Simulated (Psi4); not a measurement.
**doublet C3H6O+ at 3 levels**

We compute a comparison of 3 runs (U-wB97M-V/cc-pVDZ, UBHLYP/cc-pVDZ, UM06-2X/cc-pVDZ) of doublet C3H6O+. 

The calculation is run with Psi4 1.11.

### 1 The structure to begin with

C3H6O+: 10 atoms, total charge +1, spin state doublet. As SMILES of the parent species, `CCC=O`. The coordinates come from a PBE0-D4/def2-TZVP relaxation. That shape belongs to the parent species and isn't relaxed for this state.

Bond lengths: C1–C2 1.524 Å, C2–C3 1.499 Å, C3–O4 1.200 Å, C1–H5 1.091 Å, C1–H6 1.093 Å, C1–H7 1.092 Å, C2–H8 1.091 Å, C2–H9 1.098 Å, C3–H10 1.115 Å. Some angles: C1–C2–C3 111.5°, C2–C3–O4 125.2°, C1–C2–H8 112.1°, C1–C2–H9 109.4°, C3–C2–H8 108.7°, C3–C2–H9 106.9°, C2–C1–H5 110.8°, C2–C1–H6 111.3°, C2–C1–H7 111.1°, C2–C3–H10 114.5°.

### 2 The energy at U-wB97M-V/cc-pVDZ (run 1)

Input file calc.dat:

```
memory 2200 MB

molecule geom {
  1 2
  C
  C 1 R2
  C 2 R3 1 A3
  O 3 R4 2 A4 1 D4
  H 1 R5 2 A5 3 D5
  H 1 R6 5 A6 2 D6
  H 1 R7 5 A7 6 D7
  H 2 R8 3 A8 4 D8
  H 2 R9 8 A9 3 D9
  H 3 R10 4 A10 2 D10

  R2 = 1.524039
  R3 = 1.49887
  A3 = 111.53407
  R4 = 1.199699
  A4 = 125.22307
  D4 = -126.18662
  R5 = 1.090887
  A5 = 110.80047
  D5 = -175.36362
  R6 = 1.093157
  A6 = 107.68207
  D6 = -121.91051
  R7 = 1.092039
  A7 = 107.94858
  D7 = -116.23601
  R8 = 1.091476
  A8 = 108.73365
  D8 = -2.01373
  R9 = 1.097781
  A9 = 107.964
  D9 = -115.62571
  R10 = 1.114813
  A10 = 120.2666
  D10 = -179.56668
  symmetry c1
  no_reorient
  no_com
}

set {
  reference uks
  puream true
  e_convergence 1e-09
  d_convergence 1e-08
  scf_type pk
  dft_radial_points 99
  dft_spherical_points 590
  maxiter 100
}

energy('wb97m-v/cc-pVDZ')
```

The run is started by

```sh
$ psi4 -n 1 calc.dat calc.out
```

calc.out:

```text
[...]
  Running in c1 symmetry.
[...]
  Nuclear repulsion =  117.065215925834437
[...]
  Multiplicity = 2
[...]
  Nalpha       = 16
  Nbeta        = 15
[...]
    Number of basis functions: 86
[...]
   @UKS iter   1:  -192.58631882189843   -2.18095e-01   5.10313e-03 ADIIS/DIIS
[...]
   @UKS iter  16:  -192.69810833222809   -1.36424e-12   5.70930e-09 DIIS
[...]
   @S^2 Observed:                7.572565750E-01
[...]
  @UKS Final Energy:  -192.69810833222809
   => Energetics <=
    Nuclear Repulsion Energy =            117.0652159258344369
    One-Electron Energy =                -483.5491946977073212
    Two-Electron Energy =                 192.4466337800934639
    DFT Exchange-Correlation Energy =     -18.7851529327834328
    Empirical Dispersion Energy =           0.0000000000000000
    VV10 Nonlocal Energy =                  0.1243895923347766
    Total Energy =                       -192.6981083322280881
  UHF NO Occupations:
  HONO-2 :   14  A 1.9986009
  HONO-1 :   15  A 1.9983428
[...]
 Multipole Moments:
 ------------------------------------------------------------------------------------
     Multipole            Electronic (a.u.)      Nuclear  (a.u.)        Total (a.u.)
 ------------------------------------------------------------------------------------
 L = 1.  Multiply by 2.5417464519 to convert [e a0] to [Debye]
 Dipole X            :         -1.3129144            1.9584072            0.6454928
 Dipole Y            :         -3.6920375            3.5927776           -0.0992599
 Dipole Z            :          4.9104848           -4.9869588           -0.0764740
 Magnitude           :                                                    0.6575422
[...]
```

It took 6.7 min on 1 thread of AMD EPYC 7R43 (Zen 3), shared host; peak memory 1.5 GiB.

### 3 Energy and gradient at UBHLYP/cc-pVDZ (run 2)

Input file input.json:

```json
{
 "schema_name": "qcschema_input",
 "schema_version": 1,
 "molecule": {
  "schema_name": "qcschema_molecule",
  "schema_version": 2,
  "symbols": ["C", "C", "C", "O", "H", "H", "H", "H", "H", "H"],
  "geometry": [-1.33735918, 1.04182491, 1.38804163, 0.01887836, -1.15522737, 0.11207966, 1.70950294, -0.26108456, -1.97720155, 1.65702525, -1.01451837, -4.11480305, -2.44003327, 0.38410573, 3.00086619, 0.00487549, 2.45201413, 2.07881212, -2.6253965, 1.98132115, 0.07770554, -1.30007488, -2.54485638, -0.65184213, 1.22854875, -2.11518935, 1.4972678, 3.08407083, 1.23157231, -1.41090732],
  "molecular_charge": 1,
  "molecular_multiplicity": 2,
  "fix_symmetry": "c1"
 },
 "driver": "gradient",
 "model": {
  "method": "bhhlyp",
  "basis": "cc-pVDZ"
 },
 "keywords": {
  "reference": "uks",
  "puream": true,
  "e_convergence": 1e-09,
  "d_convergence": 1e-08,
  "scf_type": "pk",
  "dft_radial_points": 99,
  "dft_spherical_points": 590,
  "maxiter": 100,
  "scf_properties": ["DIPOLE", "LOWDIN_CHARGES", "QUADRUPOLE"]
 }
}
```

The run is started by

```sh
$ psi4 --qcschema input.json -n 1 --memory 2200MB
```

stdout:

```text
[...]
  Running in c1 symmetry.
[...]
  Nuclear repulsion =  117.065189277501304
[...]
  Multiplicity = 2
[...]
  Nalpha       = 16
  Nbeta        = 15
[...]
    Number of basis functions: 86
[...]
   @UKS iter   1:  -192.54886369480252   -1.85822e-01   5.52156e-03 ADIIS/DIIS
[...]
   @UKS iter  16:  -192.68041508781954   -4.03588e-12   8.93689e-09 DIIS
[...]
   @S^2 Observed:                7.620870530E-01
[...]
  @UKS Final Energy:  -192.68041508781954
   => Energetics <=
    Nuclear Repulsion Energy =            117.0651892775013039
    One-Electron Energy =                -483.5986795216900305
    Two-Electron Energy =                 187.6978594591712977
    DFT Exchange-Correlation Energy =     -13.8447843028021165
    Empirical Dispersion Energy =           0.0000000000000000
    VV10 Nonlocal Energy =                  0.0000000000000000
    Total Energy =                       -192.6804150878195401
  UHF NO Occupations:
  HONO-2 :   14  A 1.9976702
  HONO-1 :   15  A 1.9974739
[...]
  -Total Gradient:
     Atom            X                  Y                   Z
    ------   -----------------  -----------------  -----------------
       1       -0.002498801961    -0.014703842540     0.006100324018
       2        0.018351270627     0.013821887439    -0.005960357246
       3       -0.004453433407    -0.002748526019    -0.006001275575
       4       -0.001350096230    -0.004386697097    -0.007809685839
       5       -0.001189224952     0.005703329659     0.001055558876
       6       -0.000039112461     0.000102316555    -0.001494078061
       7        0.001183776679     0.000499318859    -0.000624143105
       8       -0.000905281479     0.000709870518     0.000615398498
       9       -0.007141960488    -0.000337607398     0.004463738180
      10       -0.001957198691     0.001337387272     0.009658033883
[...]
```

It took 68 s on 1 thread of AMD EPYC 7R43 (Zen 3), shared host; peak memory 1 GiB.

### 4 Energy and forces at UM06-2X/cc-pVDZ (run 3)

Input file c3h6o.py:

```python
import psi4

psi4.set_memory('2200 MB')
psi4.set_num_threads(1)
psi4.set_output_file('psi4.out', False)

geom = psi4.geometry("""
1 2
C     -1.33735918     1.04182491     1.38804163
C      0.01887836    -1.15522737     0.11207966
C      1.70950294    -0.26108456    -1.97720155
O      1.65702525    -1.01451837    -4.11480305
H     -2.44003327     0.38410573     3.00086619
H      0.00487549     2.45201413     2.07881212
H     -2.62539650     1.98132115     0.07770554
H     -1.30007488    -2.54485638    -0.65184213
H      1.22854875    -2.11518935     1.49726780
H      3.08407083     1.23157231    -1.41090732
units bohr
symmetry c1
no_reorient
no_com
""")

psi4.set_options({
    'basis': 'cc-pVDZ',
    'reference': 'uks',
    'puream': True,
    'e_convergence': 1e-09,
    'd_convergence': 1e-08,
    'scf_type': 'pk',
    'dft_radial_points': 99,
    'dft_spherical_points': 590,
    'maxiter': 100,
})

e, wfn = psi4.gradient('M06-2X', return_wfn=True)
psi4.oeprop(wfn, 'MULLIKEN_CHARGES', 'WIBERG_LOWDIN_INDICES', 'LOWDIN_CHARGES')
print('gradient / Eh bohr^-1')
print(e.np.round(6))
print(f'energy = {wfn.energy():.10f} Eh')
```

The run is started by

```sh
$ python c3h6o.py
```

psi4.out:

```text
[...]
  Running in c1 symmetry.
[...]
  Nuclear repulsion =  117.065189277501304
[...]
  Multiplicity = 2
[...]
  Nalpha       = 16
  Nbeta        = 15
[...]
    Number of basis functions: 86
[...]
   @UKS iter   1:  -192.56483189830831   -9.26885e-02   5.68393e-03 DIIS/ADIIS
[...]
   @UKS iter  16:  -192.69754417998297   -3.32534e-12   5.58234e-09 DIIS
[...]
   @S^2 Observed:                7.594159728E-01
[...]
  @UKS Final Energy:  -192.69754417998297
   => Energetics <=
    Nuclear Repulsion Energy =            117.0651892775013039
    One-Electron Energy =                -483.6118900690478881
    Two-Electron Energy =                 186.6810580809236342
    DFT Exchange-Correlation Energy =     -12.8319014693600266
    Empirical Dispersion Energy =           0.0000000000000000
    VV10 Nonlocal Energy =                  0.0000000000000000
    Total Energy =                       -192.6975441799829696
  UHF NO Occupations:
  HONO-2 :   14  A 1.9982279
  HONO-1 :   15  A 1.9976748
[...]
  -Total Gradient:
     Atom            X                  Y                   Z
    ------   -----------------  -----------------  -----------------
       1       -0.005087687568    -0.013951256664     0.008726912555
       2        0.023310437870     0.012510408248    -0.014142838079
       3       -0.005108688635     0.002673472590     0.012359429516
       4       -0.000761053985    -0.005974000270    -0.013729697148
       5        0.001342120430     0.007686514513    -0.002539176434
       6       -0.002621075842    -0.002405651798    -0.002866934422
       7        0.003767133353    -0.001080867704     0.001901286716
       8        0.001230620220     0.003274832727     0.003725065274
       9       -0.010194698985     0.001276050739     0.001720638474
      10       -0.005899183730    -0.004004689786     0.004865391372
[...]
```

Standard output:

```text
gradient / Eh bohr^-1
[[-0.005088 -0.013951  0.008727]
 [ 0.02331   0.01251  -0.014143]
 [-0.005109  0.002673  0.012359]
 [-0.000761 -0.005974 -0.01373 ]
 [ 0.001342  0.007687 -0.002539]
 [-0.002621 -0.002406 -0.002867]
 [ 0.003767 -0.001081  0.001901]
 [ 0.001231  0.003275  0.003725]
 [-0.010195  0.001276  0.001721]
 [-0.005899 -0.004005  0.004865]]
energy = -192.6975441800 Eh
```

It took 2.4 min on 1 thread of AMD EPYC 7R43 (Zen 3), shared host; peak memory 1.4 GiB.

### 5 The series

| run | level | task | energy (Eh) | HOMO energy (eV) | LUMO energy (eV) | ⟨S²⟩ | wall time |
| --- | --- | --- | --- | --- | --- | --- | --- |
| 1 | U-wB97M-V/cc-pVDZ | energy | -192.698108 | -18.04 | -10.02 | 0.757 | 6.7 min |
| 2 | UBHLYP/cc-pVDZ | gradient | -192.680415 | -17.11 | -10.62 | 0.762 | 68 s |
| 3 | UM06-2X/cc-pVDZ | gradient | -192.697544 | -17.08 | -11.22 | 0.759 | 2.4 min |

### 6 Results

```
                                 quantity          value
                      run 3: total energy  -192.69754 Eh
run 3: HOMO energy (highest over α and β)      -17.08 eV
 run 3: LUMO energy (lowest over α and β)      -11.22 eV
                              run 3: ⟨S²⟩          0.759
          run 3: largest force on an atom     1.543 eV/Å
```

What this shows: Totals of different functionals can't be ranked against each other. All runs together took 10 min, the longest 6.7 min.
